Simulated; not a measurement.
Input file:

```yaml
crystal:
  periodic: [false, false, false]
  atoms:
    - {symbol: F, position_ang: [-0.019233, 0.306850, 1.522583]}
    - {symbol: O, position_ang: [-0.103130, -0.681874, 0.370841]}
    - {symbol: S, position_ang: [0.103452, 0.144690, -1.048595]}
    - {symbol: H, position_ang: [-1.291537, 0.436975, -1.226936]}
basis:
  gaussian: {orbitals: cc-pVDZ}
magnetization: {spin_polarized: true, initial_magnetization: 0}
correlation: {method: ccsd, electrons: outside_noble_gas, diis_vectors: 4}
accuracy: high
scf: {lower_state_search: full}
```

```sh
$ dft run in.yaml --threads 1 --pin off --events-out ev --progress --plain --max-ram 2393MiB
```

Task: Roughly how long does this take on 1 thread of Intel Xeon, shared host, and how much host memory?

Result: 12 s wall and 0.24 GiB.

```
1060 factors; integrals over basis functions are off by at most 3.7e-9 eV
mean field evaluation 1: about -15568.4322 eV, gradient 2.0e1 eV
mean field evaluation 2: about -15568.5274 eV, gradient 2.0e1 eV
mean field evaluation 4: about -15571.0269 eV, gradient 2.9e0 eV
mean field evaluation 8: about -15571.1814 eV, gradient 6.6e-1 eV
mean field evaluation 16: about -15571.1912 eV, gradient 2.3e-7 eV
mean field evaluation 32: about -15571.4993 eV, gradient 2.7e-8 eV
mean field evaluation 64: about -15571.1912 eV, gradient 8.9e-8 eV
mean field evaluation 96: about -15564.7879 eV, gradient 2.0e0 eV
mean field evaluation 128: about -15563.1191 eV, gradient 2.7e1 eV
mean field evaluation 160: about -15567.2968 eV, gradient 5.6e-1 eV
mean field -15571.49933567 eV, -572.2420458445 hartree, gradient 2.8e-8 eV, S^2 0.434693; 6 other end points of the search recorded, 0 dependent functions left out
determinant -15571.49933567 eV, -572.2420458445 hartree, with singles and doubles -15586.03960235 eV, -572.7763907891 hartree
determinant -15571.19122422 eV, -572.2307229575 hartree, with singles and doubles -15586.14116847 eV, -572.7801232752 hartree
7 core orbitals not correlated: weight in the atoms' cores, before any rotation towards them, 1.000 or more for the frozen orbitals, at most 0.000 for the correlated occupied ones
reference -15571.49933567 eV, -572.2420458445 hartree; 10, 10 occupied and 34, 34 virtual orbitals, 1060 factors
second order -12.95002405 eV of doubles, -0.00000000 eV of singles
...
cycle  24  -14.59520608 eV  change   -6.3e-8 eV  update   7.0e-8
cycle  25  -14.59520563 eV  change    4.4e-7 eV  update   1.4e-7
cycle  26  -14.59520567 eV  change   -3.8e-8 eV  update   5.0e-8
cycle  27  -14.59520565 eV  change    2.5e-8 eV  update   2.5e-8
cycle  28  -14.59520566 eV  change   -1.4e-8 eV  update   1.3e-8
cycle  29  -14.59520567 eV  change   -1.2e-8 eV  update   7.1e-9
cycle  30  -14.59520568 eV  change   -4.0e-9 eV  update   3.6e-9
cycle  31  -14.59520568 eV  change   -5.1e-9 eV  update   2.0e-9
cycle  32  -14.59520568 eV  change  -9.6e-10 eV  update   1.1e-9
cycle  33  -14.59520568 eV  change   -1.1e-9 eV  update  6.6e-10
Total energy: -15586.09454135 eV, -572.7784097604 hartree
```

The T1 diagnostic is 0.058.
